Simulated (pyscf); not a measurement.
PySCF, gas phase, ωB97X-D3(BJ)/def2-SVP geometries. Correlated levels are frozen-core, on RHF or UHF. ΔMP2 is the change of the MP2 total energy from the triple- to the quadruple-zeta basis.

Problem. PBE/def2-TZVP puts the barrier of H₂B–OH + hydrogen fluoride (HF) → H₂B–F + water (H₂O) (four-centre exchange; singlet surface; B–O, F–H broken, B–F, H–O formed) at 6.6 kcal/mol and the reaction energy at +0.3 kcal/mol, from the separated reactants. What do PBE0-D3(BJ)/def2-TZVP, M06-2X/def2-TZVP, CCSD(T)/def2-TZVPP + ΔMP2(QZVPP) give on the same structures?

Solution. PBE0-D3(BJ): ΔE‡ = 8.6 kcal/mol, ΔE = +0.4 kcal/mol; M06-2X: ΔE‡ = 9.8 kcal/mol, ΔE = -0.1 kcal/mol; CCSD(T): ΔE‡ = 13.1 kcal/mol, ΔE = 0.0 kcal/mol. PBE's barrier lies under all of them, by 2.0 to 6.5 kcal/mol. Its reaction energy lies within 0.4 kcal/mol of all of them. Low barriers are usual for a GGA, whose delocalisation error favours stretched bonds. On the reactant side the descent ends in a complex (not fully relaxed), 7.2 kcal/mol under the separated species and 18.0 kcal/mol under the saddle at ωB97X-D3(BJ)/def2-TZVP. On the product side the descent ends in an adduct with a B–O contact, 10.7 kcal/mol under the separated species and 21.9 kcal/mol under the saddle at ωB97X-D3(BJ)/def2-TZVP. What is counted as broken (B–O) persists as a longer contact in the product adduct; parting that adduct is a step of its own. At ωB97X-D3(BJ) the barrier from the zero used here is 10.8 kcal/mol. One saddle was located; it need not be the lowest between these sides. The CCSD(T) − MP2 part came from the unnamed code, without density fitting, on the same reference.
